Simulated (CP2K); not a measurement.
**C3H7F (2-fluoropropane): PM6**

Aim: the energy change on altering one bond length of C3H7F (2-fluoropropane) at PM6, from 2 runs. 

The calculation is run with CP2K 2026.2.

2 further runs of the same task are left out: 2 that didn't finish.

## Step 1: The system as given

The species is C3H7F (11 atoms), meant as a singlet with charge 0. SMILES: `CC(C)F`. Geometry: relaxed at PBE0-D4/def2-TZVP.

Bond lengths: C1–C2 1.508 Å, C2–C3 1.508 Å, C2–F4 1.396 Å, C1–H5 1.091 Å, C1–H6 1.092 Å, C1–H7 1.092 Å, C2–H8 1.096 Å, C3–H9 1.092 Å, C3–H10 1.091 Å, C3–H11 1.092 Å. Some angles: C1–C2–C3 113.9°, C1–C2–F4 108.3°, C3–C2–F4 108.3°, C1–C2–H8 110.1°, C3–C2–H8 110.1°, F4–C2–H8 105.9°, C2–C1–H5 110.6°, C2–C1–H6 110.3°, C2–C1–H7 110.4°, C2–C3–H9 110.4°.

## Step 2: A single-point energy at PM6

Input file molecule.xyz:

```xyz
11

C     -0.234500     1.045100    -0.703000
C     -0.479600    -0.306600    -0.081300
C      0.626400    -0.766200     0.834700
F     -0.614100    -1.242400    -1.108400
H     -1.041900     1.303400    -1.390000
H     -0.180600     1.814100     0.071000
H      0.707700     1.043900    -1.256000
H     -1.436600    -0.307200     0.453700
H      1.578500    -0.788700     0.299400
H      0.417300    -1.766700     1.216600
H      0.722800    -0.085600     1.683800
```

Input file calc.inp:

```
&GLOBAL
   PROJECT calc
   RUN_TYPE ENERGY
   PRINT_LEVEL MEDIUM
&END

&FORCE_EVAL
   METHOD Quickstep
   &DFT
      CHARGE 0
      MULTIPLICITY 1
      &QS
         METHOD PM6
         EPS_DEFAULT 1.0E-10
         &SE
            &COULOMB
               CUTOFF [angstrom] 50
               RC_RANGE [angstrom] 0
            &END
            &EXCHANGE
               CUTOFF [angstrom] 50
               RC_RANGE [angstrom] 0
            &END
         &END
      &END
      &POISSON
         PERIODIC NONE
         POISSON_SOLVER ANALYTIC
      &END
      &SCF
         SCF_GUESS ATOMIC
         EPS_SCF 1.0E-07
         MAX_SCF 150
         ADDED_MOS 2
         &DIAGONALIZATION
            ALGORITHM STANDARD
         &END
         &MIXING
            METHOD DIRECT_P_MIXING
            ALPHA 0.4
         &END
      &END
      &PRINT
         &MOMENTS
            PERIODIC F
            REFERENCE COM
            MAX_MOMENT 1
         &END
         &MO ON
            ENERGIES T
            OCCUPATION_NUMBERS T
            NDIGITS 6
            &EACH
               QS_SCF 0
            &END
            ADD_LAST NUMERIC
         &END
         &HIRSHFELD OFF
         &END
      &END
   &END
   # structure
   &SUBSYS
      &CELL
         ABC [angstrom] 19 19.6 19.1
         PERIODIC NONE
      &END
      &TOPOLOGY
         COORD_FILE_NAME molecule.xyz
         COORD_FILE_FORMAT XYZ
         &CENTER_COORDINATES
         &END
      &END
   &END
&END
```

The run is started by

```bash
OMP_NUM_THREADS=1 cp2k.psmp calc.inp > calc.out
```

Log:

```text
CP2K| version string:                                       CP2K version 2026.2
[...]
 GLOBAL| Method name                                                        CP2K
[...]
 GLOBAL| Run type                                                         ENERGY
[...]
                             - Atoms:                                         11
[...]
                             - Spherical basis functions:                     23
[...]
 Number of electrons:                                                         26
[...]
     1 P_Mix/Diag. 0.40E+00    0.0     0.76439962       -27.6969076764 -2.77E+01
[...]
    20 DIIS/Diag.  0.69E-07    0.0     0.00000006       -34.3387036071 -1.78E-13
  *** SCF run converged in    20 steps ***
  Core-core repulsion energy [eV]:                           1844.99068937446782
  Core Hamiltonian energy [eV]:                             -1529.71479217566548
  Two-electron integral energy [eV]:                        -2499.35908437850912
  Electronic energy [eV]:                                   -2779.39433436492027
  Total energy [eV]:                                         -934.40364499045222
  Atomic reference energy [eV]:                               931.35714608370313
  Heat of formation [kcal/mol]:                               -70.25393932512110
[...]
 SE_DIPOLE| Moment [Debye]         -0.40897003      -1.37146933      -1.38667650
 SE_DIPOLE| Derivative [a.u.]       0.00000000       0.00000000       0.00000000
 ENERGY| Total FORCE_EVAL ( QS ) energy [hartree]            -34.338703607141888
[...]
```

Run time: 0.2 s. Hardware: 1 thread of Arm Neoverse V2, shared host.

## Step 3: The distorted shape, same level

Input file molecule.xyz:

```xyz
11

C     -0.375854     1.045280    -0.620036
C     -0.620954    -0.306420     0.001664
C      0.485046    -0.766020     0.917664
F     -0.755454    -1.242220    -1.025436
H     -1.183254     1.303580    -1.307036
H     -0.321954     1.814280     0.153964
H      0.707700     1.043900    -1.256000
H     -1.577954    -0.307020     0.536664
H      1.437146    -0.788520     0.382364
H      0.275946    -1.766520     1.299564
H      0.581446    -0.085420     1.766764
```

Input file job.inp:

```
&GLOBAL
 PROJECT job
 RUN_TYPE ENERGY
 PRINT_LEVEL MEDIUM
&END GLOBAL
&FORCE_EVAL
 METHOD Quickstep
 &DFT
  CHARGE 0
  MULTIPLICITY 1
  &QS
   METHOD PM6
   EPS_DEFAULT 1.0E-10
   &SE
    &COULOMB
     CUTOFF [angstrom] 50
     RC_RANGE [angstrom] 0
    &END COULOMB
    &EXCHANGE
     CUTOFF [angstrom] 50
     RC_RANGE [angstrom] 0
    &END EXCHANGE
   &END SE
  &END QS
  &POISSON
   PERIODIC NONE
   POISSON_SOLVER ANALYTIC
  &END POISSON
  &SCF
   SCF_GUESS ATOMIC
   EPS_SCF 1.0E-07
   MAX_SCF 150
   ADDED_MOS 2
   &DIAGONALIZATION
    ALGORITHM STANDARD
   &END DIAGONALIZATION
   &MIXING
    METHOD DIRECT_P_MIXING
    ALPHA 0.4
   &END MIXING
  &END SCF
  &PRINT
   &MOMENTS
    PERIODIC F
    REFERENCE COM
    MAX_MOMENT 1
   &END MOMENTS
   &MO ON
    ENERGIES T
    OCCUPATION_NUMBERS T
    NDIGITS 6
    &EACH
     QS_SCF 0
    &END EACH
    ADD_LAST NUMERIC
   &END MO
   &HIRSHFELD OFF
   &END HIRSHFELD
  &END PRINT
 &END DFT
 &SUBSYS
  &CELL
   ABC [angstrom] 19 19.6 19.1
   PERIODIC NONE
  &END CELL
  &TOPOLOGY
   COORD_FILE_NAME molecule.xyz
   COORD_FILE_FORMAT XYZ
   &CENTER_COORDINATES
   &END CENTER_COORDINATES
  &END TOPOLOGY
 &END SUBSYS
&END FORCE_EVAL
```

The run is started by

```bash
OMP_NUM_THREADS=1 cp2k.psmp -i job.inp -o job.out
```

Log:

```text
CP2K| version string:                                       CP2K version 2026.2
[...]
 GLOBAL| Method name                                                        CP2K
[...]
 GLOBAL| Run type                                                         ENERGY
[...]
                             - Atoms:                                         11
[...]
                             - Spherical basis functions:                     23
[...]
 Number of electrons:                                                         26
[...]
     1 P_Mix/Diag. 0.40E+00    0.0     0.76435657       -27.7684950537 -2.78E+01
[...]
    23 DIIS/Diag.  0.50E-07    0.0     0.00000007       -34.3285339309 -4.26E-14
  *** SCF run converged in    23 steps ***
  Core-core repulsion energy [eV]:                           1836.60936630911306
  Core Hamiltonian energy [eV]:                             -1528.08737541664300
  Two-electron integral energy [eV]:                        -2485.29780983638966
  Electronic energy [eV]:                                   -2770.73628033483828
  Total energy [eV]:                                         -934.12691402572489
  Atomic reference energy [eV]:                               931.35714608370313
  Heat of formation [kcal/mol]:                               -63.87237117084842
[...]
 SE_DIPOLE| Moment [Debye]         -0.55853657      -1.38443063      -1.29755989
 SE_DIPOLE| Derivative [a.u.]       0.00000000       0.00000000       0.00000000
 ENERGY| Total FORCE_EVAL ( QS ) energy [hartree]            -34.328533930870144
[...]
```

It took 0.22 s on 1 thread of Arm Neoverse V2, shared host.

## Step 4: What came out

Level: PM6.

| quantity | value |
| --- | --- |
| first shape: total energy | -34.33870 Eh |
| first shape: dipole moment | 1.99 D |
| first shape: HOMO energy | -11.99 eV |
| first shape: LUMO energy | 3.19 eV |
| first shape: HOMO–LUMO gap | 15.18 eV |
| first shape: heat of formation | -70.3 kcal/mol |
| distorted shape: total energy | -34.32853 Eh |
| distorted shape: dipole moment | 1.98 D |
| distorted shape: HOMO energy | -11.82 eV |
| distorted shape: LUMO energy | 3.22 eV |
| distorted shape: HOMO–LUMO gap | 15.04 eV |
| distorted shape: heat of formation | -63.9 kcal/mol |
| energy change with the C1–H7 bond stretched from 1.092 to 1.256 Å | 0.277 eV |

In words: With the C1–H7 bond stretched from 1.092 to 1.256 Å the energy rises by 0.28 eV (26.7 kJ/mol). The first shape isn't relaxed at this level, so the change isn't measured from a minimum.
